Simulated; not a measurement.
Consider the substitution at a C–C bond: `CCC(C)F` + CH₃SH → `CSC(C)F` + `CC`.

Isolated molecules relaxed with PBE0-D4/def2-TZVP; ΔE leaves out vibrations. CBS: MP2 limit from def2 TZ/QZ plus the TZ coupled-cluster correction, frozen cores. This one scheme is used for every species. Functionals use def2-TZVPP. Each species was taken in one conformer, which may not be the lowest.

```
             level  ΔE (kJ/mol)
           ωB97X-V          9.7
            r2SCAN          5.3
SCS-MP2/def2-TZVPP         11.0
     HF/def2-QZVPP         20.4
```

Q: What does CCSD(T)/CBS give? (An estimate is asked.)

A: The calculation gave: +10.4 kJ/mol. The listed levels differ from it by -0.7, -5.1, 0.6, 10.0 kJ/mol.

Largest T1 diagnostic among the species: 0.011.

The D4 term adds −3.0 kJ/mol with B3LYP and −1.5 kJ/mol with PBE0; it sums over pairs of atoms, weighted by their polarisabilities, and B3LYP, whose exchange is more repulsive, gets the larger term. In def2-TZVPP, CCSD(T) changes the Hartree–Fock value by −7.9 kJ/mol (the triples alone add −3.0 kJ/mol) and MP2 changes it by −11.6 kJ/mol.

B3LYP here is the variant with VWN-RPA as its local correlation; programs differ in this.

CCSD(T)/CBS has its own doubt, a few kJ/mol and more with outer-core shells, so smaller differences from it don't rank the levels.

Wall times of runs on species here (6 to 14 atoms): PBE0-D4/def2-TZVPP single point (4 runs), 0.35 to 3.3 s each; CCSD(T)/def2-QZVPP single point (2 runs), 14 s to 4.8 min each. They ran on 2 to 4 threads of Arm Neoverse V2 or Intel Xeon 6975P-C (where recorded). Some hosts were shared, and the program was a development build.
